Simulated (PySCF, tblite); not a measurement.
# C2HO4 radical, a radical with neighbours: interaction energy and infrared bands

Wanted: the interaction energy and infrared bands for `[H]` with 2 × `O=C=O`.

Computed with tblite 0.8.0 and PySCF 2.14.0; each step states its level. No surroundings beyond the atoms listed, unless a continuum is named. Atoms count from 0, parts from 1.

### Step 1. The system as given

7 atoms, charge 0, multiplicity 2; geometry: rigid parts in contact. Parts: 1 = atom 0, `[H]`, charge 0; 2 = atoms 1–3, `O=C=O`, charge 0; 3 = atoms 4–6, `O=C=O`, charge 0.

### Step 2. Search for minima with GFN2-xTB

What the job is given:

```
{"job": {"kind": "dock", "xc": "GFN2-xTB", "basis": "xTB"}, "charge": 0, "multiplicity": 2, "parts": [{"atoms": "0-0", "charge": 0, "multiplicity": 2}, {"atoms": "1-3", "charge": 0, "multiplicity": 1}, {"atoms": "4-6", "charge": 0, "multiplicity": 1}]}
H     -0.196066    -0.295413     0.317791
O      2.751612     1.676943    -2.115029
C      1.629746     1.692085    -1.892329
O      0.509094     1.717399    -1.669219
O      1.640754    -1.054504    -2.053557
C      1.765820    -2.163422    -2.309187
O      1.892845    -3.268584    -2.565177
```

Method: GFN2-xTB search for minima from random contacts, gas phase.

Launch:

```console
$ OMP_NUM_THREADS=1 python cluster_run.py task.json out
```

The driver reads the jobs from task.json and runs them one after another.

The program printed:

```text
step      E/eV     max force
  0    -571.78654    0.103
  1    -571.78629    0.344
  2    -571.78672    0.064
  3    -571.78679    0.051
  4    -571.78686    0.032
  5    -571.78692    0.055
  6    -571.78688    0.145
  7    -571.78697    0.045
  8    -571.78703    0.039
  9    -571.78732    0.149
 10    -571.78773    0.239
 11    -571.78832    0.244
 12    -571.78869    0.127
 13    -571.78876    0.029
 14    -571.78877    0.005

distinct minima (kcal/mol above the one taken): 0.00 0.33
by PBE0-D3(BJ)/def2-SVP single points: 0.00 0.43
binding energy -1.545 kcal/mol
```

The steps of the relaxation:

```csv
step,energy from step 0 (eV),largest force (eV/Å)
0,0.0000,0.1030
1,0.0002,0.3436
2,-0.0002,0.0638
3,-0.0003,0.0511
4,-0.0003,0.0318
5,-0.0004,0.0550
6,-0.0003,0.1452
7,-0.0004,0.0448
8,-0.0005,0.0391
9,-0.0008,0.1491
10,-0.0012,0.2392
11,-0.0018,0.2437
12,-0.0022,0.1278
13,-0.0022,0.0286
14,-0.0022,0.0059
```

Close pairs (by a distance rule), those that changed most:

```csv
bond,before (Å),after (Å),change (Å)
C5–O6,1.142,1.142,+0.001
C2–O3,1.143,1.144,+0.001
O1–C2,1.144,1.144,+0.000
O4–C5,1.145,1.145,-0.000
```

Contacts between the parts in the structure taken on (a selection, picked against the atoms' radii; other short pairs can be missing):

```csv
atoms,distance (Å),kind (by distance and angle),angle (°)
C2···O4,2.85,inside the van der Waals sum,–
```

Minima and a leading contact of each: 0.00 kcal/mol, C2···O4 2.85 Å (inside the van der Waals sum); 0.33 kcal/mol, C2···O4 3.08 Å (inside the van der Waals sum).

### Step 3. Optimising the geometry at PBE0-D3(BJ)/def2-SVPD

What the job is given:

```
{"job": {"xc": "PBE0", "basis": "def2-SVPD", "d3": "d3bj", "grid": 2, "kind": "geom", "shake": 0.01}, "charge": 0, "multiplicity": 2, "parts": [{"atoms": "0-0", "charge": 0, "multiplicity": 2}, {"atoms": "1-3", "charge": 0, "multiplicity": 1}, {"atoms": "4-6", "charge": 0, "multiplicity": 1}]}
H     -0.172330    -0.328878     0.317447
O      2.750417     1.737053    -2.115074
C      1.614018     1.739717    -1.897923
O      0.546044     1.764035    -1.669937
O      1.615129    -1.115157    -2.057551
C      1.757382    -2.208502    -2.312817
O      1.913764    -3.317768    -2.573699
```

The program printed:

```text
step   0  E = -377.00528816  max force = 0.177382
step   1  E = -377.01800719  max force = 0.022906
step   2  E = -377.01817144  max force = 0.008828
step   3  E = -377.01820167  max force = 0.000182
step   4  E = -377.01820347  max force = 0.000458
step   5  E = -377.01821585  max force = 0.003086
step   6  E = -377.01822353  max force = 0.003131
step   7  E = -377.01822937  max force = 0.001331
step   8  E = -377.01823117  max force = 0.000130
optimisation converged
```

Wall time 86 s (1 thread of Arm Neoverse V1, shared host); peak memory 0.6 GiB.

Along the way:

```csv
step,energy from step 0 (eV),largest force component (eV/Å)
0,0.0000,9.1214
1,-0.3461,1.1779
2,-0.3506,0.4540
3,-0.3514,0.0094
4,-0.3514,0.0236
5,-0.3518,0.1587
6,-0.3520,0.1610
7,-0.3521,0.0684
8,-0.3522,0.0067
```

Close pairs (by a distance rule), those that changed most:

```csv
bond,before (Å),after (Å),change (Å)
C2–O3,1.092,1.159,+0.067
O4–C5,1.132,1.160,+0.028
C5–O6,1.150,1.159,+0.009
O1–C2,1.157,1.160,+0.003
```

The next job starts from the end point, and lists it.

```csv
at the end point,value
point group (found at 0.08 Å tolerance),C1
"rotational constants (GHz, main isotopes)","9.302, 1.192, 1.075"
dipole moment (D),0.21
⟨S²⟩,0.750
```

Contacts at the end point (a selection, picked against the atoms' radii; other short pairs can be missing):

```csv
atoms,distance (Å),kind (by distance and angle),angle (°)
C2···O4,2.99,inside the van der Waals sum,–
```

Against the parts relaxed at this level the binding energy is -1.90 kcal/mol, without counterpoise.

### Step 4. Counterpoise and decomposition: wB97M-D3(BJ)/def2-SVPD

What the job is given:

```
{"job": {"kind": "inter", "xc": "wB97M-D3(BJ)", "basis": "def2-SVPD", "pairs": false}, "charge": 0, "multiplicity": 2, "parts": [{"atoms": "0-0", "charge": 0, "multiplicity": 2}, {"atoms": "1-3", "charge": 0, "multiplicity": 1}, {"atoms": "4-6", "charge": 0, "multiplicity": 1}]}
H     -0.294519    -0.340620     0.517862
O      2.805783     1.829621    -2.092760
C      1.671708     1.825671    -1.850798
O      0.538353     1.832997    -1.606464
O      1.598520    -1.132486    -2.277325
C      1.766057    -2.273897    -2.398550
O      1.933242    -3.414101    -2.519430
```

Method: wB97M-D3(BJ)/def2-SVPD interaction energy, counterpoise and uncorrected, gas phase.

The program printed:

```text
part 1, own basis, geometry of the cluster
coarse grid: 2472 points
cycle   1  E = -0.4930591961  dE = -1.138e-01  |g| = 5.022e-02  |ddm| = 4.658e-01
cycle   2  E = -0.4962730403  dE = -3.214e-03  |g| = 5.143e-03  |ddm| = 1.127e-01
cycle   3  E = -0.4963072923  dE = -3.425e-05  |g| = 1.183e-04  |ddm| = 1.266e-02
cycle   4  E = -0.4963073066  dE = -1.436e-08  |g| = 5.412e-05  |ddm| = 1.621e-04
final grid: 5376 points
cycle   5  E = -0.4963073085  dE = -3.740e-09  |g| = 6.667e-06  |ddm| = 1.197e-04
cycle   6  E = -0.4963073086  dE = -5.678e-11  |g| = 8.216e-07  |ddm| = 1.475e-05
converged SCF energy = -0.4963073086

part 2, own basis, geometry of the cluster
coarse grid: 15544 points
cycle   1  E = -188.3543051894  dE =  6.136e-01  |g| = 8.544e-01  |ddm| = 2.294e+00
cycle   2  E = -188.3093891716  dE =  4.492e-02  |g| = 1.066e+00  |ddm| = 1.450e+00
cycle   3  E = -188.5012324650  dE = -1.918e-01  |g| = 3.568e-02  |ddm| = 8.318e-01
cycle   4  E = -188.5015125074  dE = -2.800e-04  |g| = 1.231e-02  |ddm| = 4.296e-02
cycle   5  E = -188.5015537716  dE = -4.126e-05  |g| = 2.262e-03  |ddm| = 2.445e-02
cycle   6  E = -188.5015556341  dE = -1.862e-06  |g| = 4.561e-04  |ddm| = 4.768e-03
final grid: 33624 points
cycle   7  E = -188.5015445737  dE = -3.724e-08  |g| = 5.254e-04  |ddm| = 1.486e-03
cycle   8  E = -188.5015445161  dE =  5.765e-08  |g| = 7.914e-04  |ddm| = 9.005e-04
cycle   9  E = -188.5015446278  dE = -1.117e-07  |g| = 4.170e-05  |ddm| = 5.527e-04
cycle  10  E = -188.5015446281  dE = -3.550e-10  |g| = 2.563e-05  |ddm| = 8.978e-05
converged SCF energy = -188.5015446281

part 3, own basis, geometry of the cluster
coarse grid: 15544 points
cycle   1  E = -188.3543897135  dE =  6.143e-01  |g| = 8.542e-01  |ddm| = 2.295e+00
cycle   2  E = -188.3096175923  dE =  4.477e-02  |g| = 1.065e+00  |ddm| = 1.450e+00
cycle   3  E = -188.5012301789  dE = -1.916e-01  |g| = 3.568e-02  |ddm| = 8.315e-01
cycle   4  E = -188.5015099211  dE = -2.797e-04  |g| = 1.234e-02  |ddm| = 4.297e-02
cycle   5  E = -188.5015509509  dE = -4.103e-05  |g| = 2.665e-03  |ddm| = 2.447e-02
cycle   6  E = -188.5015525476  dE = -1.597e-06  |g| = 1.896e-03  |ddm| = 5.050e-03
final grid: 33624 points
cycle   7  E = -188.5015486384  dE =  8.289e-07  |g| = 2.924e-03  |ddm| = 3.613e-03
cycle   8  E = -188.5015464176  dE =  2.221e-06  |g| = 4.575e-03  |ddm| = 5.118e-03
cycle   9  E = -188.5015501835  dE = -3.766e-06  |g| = 4.792e-05  |ddm| = 3.124e-03
cycle  10  E = -188.5015501840  dE = -4.543e-10  |g| = 3.026e-05  |ddm| = 1.029e-04
converged SCF energy = -188.5015501840

part 1, own basis, relaxed alone: E = -0.4963073086 (as before)

part 2, own basis, relaxed alone
coarse grid: 15544 points
cycle   1  E = -188.3542099218  dE =  6.126e-01  |g| = 8.546e-01  |ddm| = 2.294e+00
cycle   2  E = -188.3090999722  dE =  4.511e-02  |g| = 1.066e+00  |ddm| = 1.451e+00
cycle   3  E = -188.5012393612  dE = -1.921e-01  |g| = 3.571e-02  |ddm| = 8.322e-01
cycle   4  E = -188.5015197551  dE = -2.804e-04  |g| = 1.231e-02  |ddm| = 4.296e-02
cycle   5  E = -188.5015610887  dE = -4.133e-05  |g| = 2.255e-03  |ddm| = 2.446e-02
cycle   6  E = -188.5015629655  dE = -1.877e-06  |g| = 3.346e-04  |ddm| = 4.766e-03
final grid: 33624 points
cycle   7  E = -188.5015569029  dE = -6.105e-08  |g| = 2.057e-04  |ddm| = 1.418e-03
cycle   8  E = -188.5015569069  dE = -3.931e-09  |g| = 2.236e-04  |ddm| = 2.982e-04
cycle   9  E = -188.5015569150  dE = -8.102e-09  |g| = 2.163e-05  |ddm| = 1.933e-04
cycle  10  E = -188.5015569153  dE = -2.838e-10  |g| = 1.005e-05  |ddm| = 8.045e-05
converged SCF energy = -188.5015569153

part 3, own basis, relaxed alone: E = -188.5015569153 (as before)

cluster
final grid: 72624 points
cycle   1  E = -377.5007426400  dE = -1.609e-03  |g| = 9.205e-03  |ddm| = 7.938e-01
cycle   2  E = -377.5007908884  dE = -4.825e-05  |g| = 9.374e-03  |ddm| = 2.184e-01
cycle   3  E = -377.5008224840  dE = -3.160e-05  |g| = 2.608e-03  |ddm| = 2.865e-02
cycle   4  E = -377.5008262559  dE = -3.772e-06  |g| = 6.991e-04  |ddm| = 4.269e-02
cycle   5  E = -377.5008264608  dE = -2.049e-07  |g| = 2.376e-04  |ddm| = 5.879e-03
cycle   6  E = -377.5008264853  dE = -2.452e-08  |g| = 3.771e-05  |ddm| = 1.661e-03
cycle   7  E = -377.5008264868  dE = -1.559e-09  |g| = 1.016e-05  |ddm| = 5.447e-04
cycle   8  E = -377.5008264869  dE = -7.731e-11  |g| = 8.540e-06  |ddm| = 5.978e-05
converged SCF energy = -377.5008264869

part 1 in the basis of the cluster
final grid: 72624 points
cycle   1  E = -0.4969098229  dE = -6.260e-04  |g| = 4.523e-03  |ddm| = 6.095e-01
cycle   2  E = -0.4969572594  dE = -4.744e-05  |g| = 1.270e-03  |ddm| = 1.838e-01
cycle   3  E = -0.4969617485  dE = -4.489e-06  |g| = 9.031e-05  |ddm| = 6.961e-02
cycle   4  E = -0.4969617705  dE = -2.199e-08  |g| = 1.144e-05  |ddm| = 6.958e-04
cycle   5  E = -0.4969617708  dE = -3.291e-10  |g| = 9.856e-07  |ddm| = 4.063e-05
converged SCF energy = -0.4969617708

part 2 in the basis of the cluster
final grid: 72624 points
cycle   1  E = -188.5017201994  dE = -1.758e-04  |g| = 2.170e-03  |ddm| = 3.445e-01
cycle   2  E = -188.5017231319  dE = -2.933e-06  |g| = 4.094e-04  |ddm| = 5.106e-02
cycle   3  E = -188.5017232337  dE = -1.018e-07  |g| = 2.591e-04  |ddm| = 9.239e-03
cycle   4  E = -188.5017232453  dE = -1.161e-08  |g| = 3.941e-05  |ddm| = 2.933e-04
cycle   5  E = -188.5017232456  dE = -3.384e-10  |g| = 1.729e-05  |ddm| = 1.009e-04
converged SCF energy = -188.5017232456

part 3 in the basis of the cluster
final grid: 72624 points
cycle   1  E = -188.5020525988  dE = -5.033e-04  |g| = 3.684e-03  |ddm| = 4.362e-01
cycle   2  E = -188.5020580390  dE = -5.440e-06  |g| = 6.685e-04  |ddm| = 3.869e-02
cycle   3  E = -188.5020581288  dE = -8.974e-08  |g| = 6.334e-04  |ddm| = 4.720e-03
cycle   4  E = -188.5020581978  dE = -6.896e-08  |g| = 4.495e-05  |ddm| = 5.824e-04
cycle   5  E = -188.5020581983  dE = -5.157e-10  |g| = 1.286e-05  |ddm| = 1.606e-04
converged SCF energy = -188.5020581983

Interaction energy (kcal/mol)
  counterpoise       -0.976
  uncorrected        -1.833
  dispersion part    -0.923
  deformation         0.012
  binding            -0.964

Decomposition of the uncorrected value (kcal/mol)
  electrostatic      -1.375
  Pauli               1.528
  orbital            -1.062
  dispersion         -0.923

Charge of each part in the cluster: -0.002 -0.001 0.003
```

It took 30 s on 1 thread of Arm Neoverse V1, shared host; peak memory 0.57 GiB.

Contacts at this geometry (a selection, picked against the atoms' radii; other short pairs can be missing):

```csv
atoms,distance (Å),kind (by distance and angle),angle (°)
C2···O4,2.99,inside the van der Waals sum,–
```

The decomposition goes in steps from the parts' own densities: electrostatics between them unchanged, then the rise on making their orbitals orthogonal (called Pauli here; it holds the exchange-correlation between the parts too, so it can be small or negative at long range), then orbital relaxation, then the dispersion term. Charges of the parts share the cluster's density out in proportion to the parts' own densities.

The SCF energies in the log hold no dispersion term; the tabulated energies do.

The parts:

```csv
part,SMILES,deformation (kcal/mol),HOMO alone (eV),charge in the cluster (e)
1,[H],0.00,-11.12,-0.002
2,O=C=O,0.01,-13.29,-0.001
3,O=C=O,0.00,-13.29,0.003
```

[end of part 1 of 2]
